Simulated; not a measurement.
# AlClH2: active-space calculation in Python

A script is to give an active-space calculation; the system is AlClH2. SMILES: [AlH2][Cl].

All numbers are computed with the Python package of the program. Level of theory: SC-NEVPT2/cc-pVDZ.

### Step 1. Starting point

Bond lengths: Al1–Cl2 2.165 Å, Al1–H3 1.635 Å, Al1–H4 1.649 Å. Angles: Cl2–Al1–H3 122.5°, Cl2–Al1–H4 118.7°, H3–Al1–H4 118.8°.

The script holds or builds the structure itself.

### Step 2. The code

Input file alclh2_cas.py:

```python
"""Active-space calculation on AlClH2."""

import warnings

import dft as az

GEOMETRY = """
Al   -0.06890   -0.03120   -0.09820
Cl    1.34960   -0.13460    1.53350
H    -1.40480   -0.97240   -0.16240
H     0.17970    1.07790   -1.29320
"""

warnings.simplefilter("ignore", az.DeckWarning)

system = az.Crystal.molecule()
for line in GEOMETRY.strip().splitlines():
    symbol, *xyz = line.split()
    system = system.atom(symbol, [float(v) for v in xyz])

base = (
    system.calculation()
    .basis(gaussian="cc-pVDZ")
    .correlation(active_electrons=4, active_orbitals=5)
)
for method in ["sc_nevpt2"]:
    report = (base if method is None else base.correlation(method)).run(threads=1).report
    space = report["configurations"]
    state = space["states"][0]
    print(method or "casscf", f"total {report['free_energy_ev'] / 27.211386246:.6f} Ha, active-space state {state['energy']['hartree']:.6f} Ha, mean field {report['reference_energy_ev'] / 27.211386246:.6f} Ha")
    print("  determinants", state["n_determinants"], " natural occupations", [round(n, 3) for n in space["natural_occupations"]])
```

### Step 3. The run

Launch:

```console
$ python alclh2_cas.py
```

Standard output:

```text
RunWarning: the results are in doubt because another end's mean lies 0.000 eV lower, and its corrected mean 0.002 eV higher
sc_nevpt2 total -702.841546 Ha, active-space state -702.673762 Ha, mean field -702.638753 Ha
  determinants 100  natural occupations [1.978, 1.966, 0.033, 0.017, 0.007]
```

(Warnings from the package without file and line.)

It took 4.2 s on 1 thread of Arm Neoverse V1, shared host; peak memory 0.15 GiB.

### Step 4. Size and end state of the run

From the engine's report, whether the script printed it or not:

```tsv
item	value
SCF cycles in all	10
orbitals	46
total energy (eV)	-19125.29279
```

### Step 5. Summary of results

| quantity | value |
| --- | --- |
| total energy | -19125.2928 eV |
| natural occupations | 1.978, 1.966, 0.033, 0.017, 0.007 |

The natural occupations stay near whole numbers, so one determinant describes the state well. Notes:
- The geometry is a force-field or estimated start, not a minimum of this method, and the basis set is short of its limit. The active space starts as a window about the frontier orbitals and is then optimised, not chosen by chemistry.
- A lower CASSCF solution was found and passed over, so the printed active-space state isn't the lowest.
